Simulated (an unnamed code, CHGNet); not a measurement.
Elastic constant C11 (GPa) of 22 elemental solids other than molecular ones, computed with the machine-learned potential CHGNet-r²SCAN (trained on r²SCAN data) and with r²SCAN in the unnamed code (PAW). The set holds measured phases with no doubt noted on the run or the magnetic state but for the caveats below. 4 more of the class have both values but aren't in it, for one of these reasons: built or high-temperature cells, doubts on the run or the magnetic state, unlike cells, values of zero, layered or molecular crystals. Solids without a value at one level (not run, failed, or a magnetic order lost), or held back for tests, aren't counted.

All rows, in order of the shift (worked out from unrounded values):

| solid | CHGNet-r²SCAN | r²SCAN | shift (%) |
|---|---|---|---|
| bcc K | 8.50 | 3.88 | -54 |
| fcc Sr | 21.0 | 14.7 | -30 |
| bcc Na | 10.4 | 8.89 | -14.5 |
| fcc Ag | 129 | 124 | -3.8 |
| fcc Cu | 178 | 202 | +13.5 |
| hcp Tl | 28.0 | 33.4 | +19.5 |
| hcp Ti | 156 | 188 | +20 |
| fcc Ca | 18.1 | 22.9 | +27 |
| fcc Ir | 457 | 633 | +38 |
| hcp Os | 566 | 784 | +39 |
| fcc Pb | 33.5 | 50.5 | +51 |
| hcp Cd | 84.9 | 128 | +51 |
| hcp Zr | 98.3 | 153 | +56 |
| fcc Al | 82.9 | 132 | +59 |
| diamond | 670 | 1112 | +66 |
| hcp Sc | 57.7 | 99.6 | +73 |
| hcp Mg | 41.7 | 72.2 | +73 |
| bcc Li | 8.44 | 14.7 | +74 |
| diamond-structure Si | 95.3 | 168 | +76 |
| diamond-structure Ge | 58.6 | 127 | +116 |
| hcp Be | 129 | 338 | +162 |
| hcp Y | 24.9 | 76.9 | +209 |

The shift from CHGNet-r²SCAN to r²SCAN has a median of +51 %, and its first and last deciles, interpolated between rows, are -13.4 % and +112 %; r²SCAN is the larger in 18 of 22. Each level is at its own cell, so the shift holds the change of volume too.

The unnamed code's runs of these crystals have no spin polarisation. A magnetic state wasn't tried for hcp Sc, hcp Ti, hcp Y with meta-GGA or hybrid levels, which favour moments.

Spin–orbit coupling is left out, also for the solids with elements from indium on (hcp Os, hcp Tl, fcc Ir, fcc Pb); its size isn't shown.

Each level is taken at its own relaxed cell. The unnamed code's density-functional and Hartree–Fock values are scalar-relativistic unless marked +SOC, with PAW data made under PBE.

The unnamed code is an electronic-structure program.
